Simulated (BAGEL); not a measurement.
**HF/STO-3G (density fitting with qzvpp-jkfit) run of H2SO2 (SMILES O=[SH2]=O)**

What is the vertical singlet–triplet gap of H2SO2 at HF/STO-3G (density fitting with qzvpp-jkfit)? 

The calculation is run with BAGEL 1.2.2.

7 further runs of the same task are left out: 4 that didn't finish, 3 set aside as unsound or not needed.

**1. The structure to begin with**

H2SO2 has 5 atoms, charge 0, and is taken as a singlet. SMILES: `O=[SH2]=O`. The coordinates come from a GFN2-xTB relaxation.

Bond lengths: O1–S2 1.425 Å, S2–O3 1.425 Å, S2–H4 1.399 Å, S2–H5 1.399 Å. Angles: O1–S2–O3 121.4°, O1–S2–H4 107.9°, O1–S2–H5 107.9°, O3–S2–H4 107.9°, O3–S2–H5 107.9°, H4–S2–H5 102.1°.

**2. The energy at HF/STO-3G (density fitting with qzvpp-jkfit)**

calc.json reads:

```json
{ "bagel" : [

{
  "title" : "molecule",
  "basis" : "sto-3g",
  "df_basis" : "qzvpp-jkfit",
  "angstrom" : true,
  "geometry" : [
    { "atom" : "O", "xyz" : [   -0.986390,    0.275820,    1.043450 ] },
    { "atom" : "S", "xyz" : [    0.013430,   -0.014140,    0.070290 ] },
    { "atom" : "O", "xyz" : [    1.269430,   -0.576280,    0.440760 ] },
    { "atom" : "H", "xyz" : [   -0.558620,   -0.842170,   -0.901330 ] },
    { "atom" : "H", "xyz" : [    0.262150,    1.156770,   -0.653170 ] }
  ]
},
{ "title" : "hf" },
{ "title" : "print", "file" : "orbitals.molden", "orbitals" : true }

]}
```

Command:

```console
$ BAGEL_NUM_THREADS=1 BAGEL calc.json > calc.out
```

Standard output:

```text
* using 1 threads per process

  ===============================================================
  ===============================================================

  *** Geometry ***

  { "atom" : "O", "xyz" : [     -1.864007,      0.521224,      1.971835 ] },
  { "atom" : "S", "xyz" : [      0.025379,     -0.026721,      0.132829 ] },
  { "atom" : "O", "xyz" : [      2.398875,     -1.089011,      0.832916 ] },
  { "atom" : "H", "xyz" : [     -1.055639,     -1.591471,     -1.703267 ] },
  { "atom" : "H", "xyz" : [      0.495392,      2.185978,     -1.234312 ] },

  Number of auxiliary basis functions:      318

  Since a DF basis is specified, we compute 2- and 3-index integrals:
    o Being stored without compression. Storage requirement is 0.001 GB

  Number of basis functions:       21
  Number of electrons      :       34

    * METHOD: MOLECULE                             0.06

  *** RHF ***

  === Nuclear Repulsion ===
   128.4534357219

      * DIIS with orbital gradients will be used.

  === RHF iteration (sto-3g) ===
      0       -541.30471537          0.03658630           0.00
      1       -541.51624182          0.01506005           0.00
      2       -541.55655406          0.00251641           0.00
      3       -541.55898899          0.00073087           0.00
      4       -541.55927243          0.00007207           0.00
      5       -541.55927443          0.00001427           0.00
      6       -541.55927451          0.00000502           0.00
      7       -541.55927452          0.00000058           0.00
      8       -541.55927452          0.00000013           0.00
      9       -541.55927452          0.00000003           0.00
     10       -541.55927452          0.00000001           0.00
    * SCF iteration converged.

    * Permanent dipole moment:
           (    0.253307,    -0.269309,     1.328788) a.u.

    * METHOD: HF                                   0.09

    * METHOD: PRINT                                0.00

  ===============================================================
```

It took 0.28 s on 1 thread of Arm Neoverse V1, shared host.

**3. The triplet at the same level**

job.json reads:

```json
{ "bagel" : [

{
  "title" : "molecule",
  "basis" : "sto-3g",
  "df_basis" : "qzvpp-jkfit",
  "angstrom" : true,
  "geometry" : [
    { "atom" : "O", "xyz" : [   -0.986390,    0.275820,    1.043450 ] },
    { "atom" : "S", "xyz" : [    0.013430,   -0.014140,    0.070290 ] },
    { "atom" : "O", "xyz" : [    1.269430,   -0.576280,    0.440760 ] },
    { "atom" : "H", "xyz" : [   -0.558620,   -0.842170,   -0.901330 ] },
    { "atom" : "H", "xyz" : [    0.262150,    1.156770,   -0.653170 ] }
  ]
},
{
  "title" : "uhf",
  "nopen" : 2
},
{
  "title" : "print",
  "file" : "orbitals.molden",
  "orbitals" : true
}

]}
```

Command:

```console
$ BAGEL_NUM_THREADS=1 BAGEL job.json > job.out
```

Standard output:

```text
* using 1 threads per process

  ===============================================================
  ===============================================================

  *** Geometry ***

  { "atom" : "O", "xyz" : [     -1.864007,      0.521224,      1.971835 ] },
  { "atom" : "S", "xyz" : [      0.025379,     -0.026721,      0.132829 ] },
  { "atom" : "O", "xyz" : [      2.398875,     -1.089011,      0.832916 ] },
  { "atom" : "H", "xyz" : [     -1.055639,     -1.591471,     -1.703267 ] },
  { "atom" : "H", "xyz" : [      0.495392,      2.185978,     -1.234312 ] },

  Number of auxiliary basis functions:      318

  Since a DF basis is specified, we compute 2- and 3-index integrals:
    o Being stored without compression. Storage requirement is 0.001 GB

  Number of basis functions:       21
  Number of electrons      :       34

    * METHOD: MOLECULE                             0.06

  *** Open-shell HF ***

  === Nuclear Repulsion ===
   128.4534357219

      * DIIS with orbital gradients will be used.

  === UHF iteration (sto-3g) ===
      0       -541.12246837          0.05505164           0.01
      1       -541.28004347          0.01589469           0.01
      2       -541.29844721          0.00402322           0.01
      3       -541.30186310          0.00189202           0.01
      4       -541.30361528          0.00040370           0.01
      5       -541.30371132          0.00011926           0.01
      6       -541.30373353          0.00004318           0.01
      7       -541.30373792          0.00004104           0.01
      8       -541.30373848          0.00004233           0.01
      9       -541.30373791          0.00003482           0.01
     10       -541.30373865          0.00003131           0.01
     11       -541.30373944          0.00003297           0.01
     12       -541.30373841          0.00002595           0.01
     13       -541.30373816          0.00001368           0.01
     14       -541.30373796          0.00000923           0.01
     15       -541.30373799          0.00000931           0.01
     16       -541.30373806          0.00001150           0.01
     17       -541.30373798          0.00000591           0.01
     18       -541.30373801          0.00000194           0.01
     19       -541.30373801          0.00000122           0.01
     20       -541.30373801          0.00000069           0.01
     21       -541.30373801          0.00000057           0.01
     22       -541.30373801          0.00000056           0.01
     23       -541.30373801          0.00000052           0.01
     24       -541.30373801          0.00000052           0.01
     25       -541.30373801          0.00000055           0.01
     26       -541.30373801          0.00000048           0.01
     27       -541.30373801          0.00000028           0.01
     28       -541.30373801          0.00000016           0.01
     29       -541.30373801          0.00000010           0.01
     30       -541.30373801          0.00000007           0.01
     31       -541.30373801          0.00000006           0.01
     32       -541.30373801          0.00000006           0.01
     33       -541.30373801          0.00000006           0.01
     34       -541.30373801          0.00000006           0.01
     35       -541.30373801          0.00000006           0.01
     36       -541.30373801          0.00000007           0.01
     37       -541.30373801          0.00000006           0.01
     38       -541.30373801          0.00000006           0.01
     39       -541.30373801          0.00000006           0.01
     40       -541.30373801          0.00000006           0.01
     41       -541.30373801          0.00000007           0.01
     42       -541.30373801          0.00000007           0.01
     43       -541.30373801          0.00000005           0.01
     44       -541.30373801          0.00000003           0.01
     45       -541.30373801          0.00000003           0.01
     46       -541.30373801          0.00000002           0.01
     47       -541.30373801          0.00000002           0.01
     48       -541.30373801          0.00000002           0.01
     49       -541.30373801          0.00000002           0.01
     50       -541.30373801          0.00000002           0.01
     51       -541.30373801          0.00000002           0.01
     52       -541.30373801          0.00000002           0.01
     53       -541.30373801          0.00000002           0.01
     54       -541.30373801          0.00000002           0.01
     55       -541.30373801          0.00000002           0.01
     56       -541.30373801          0.00000001           0.01
     57       -541.30373801          0.00000000           0.01
    * SCF iteration converged.

    * S^2 (UHF) is 2.0476

    * Permanent dipole moment:
           (    0.100671,    -0.107643,     0.528929) a.u.

    * METHOD: UHF                                  0.51

    * METHOD: PRINT                                0.00

  ===============================================================
```

Run time: 0.71 s. Hardware: 1 thread of Arm Neoverse V1, shared host.

**4. Outcome**

At HF/STO-3G (density fitting with qzvpp-jkfit):

| quantity | value |
| --- | --- |
| singlet: total energy | -541.55927 Eh |
| singlet: dipole moment | 3.51 D |
| singlet: HOMO energy | -8.09 eV |
| singlet: LUMO energy | 9.22 eV |
| singlet: HOMO–LUMO gap | 17.31 eV |
| triplet: total energy | -541.30374 Eh |
| triplet: dipole moment | 1.40 D |
| triplet: ⟨S²⟩ | 2.048 |
| vertical energy of the triplet above the singlet | 6.954 eV |

In words: At this shape the triplet lies 6.95 eV (671 kJ/mol) above the singlet. In a minimal basis such a difference can be off by several eV, whatever the method.
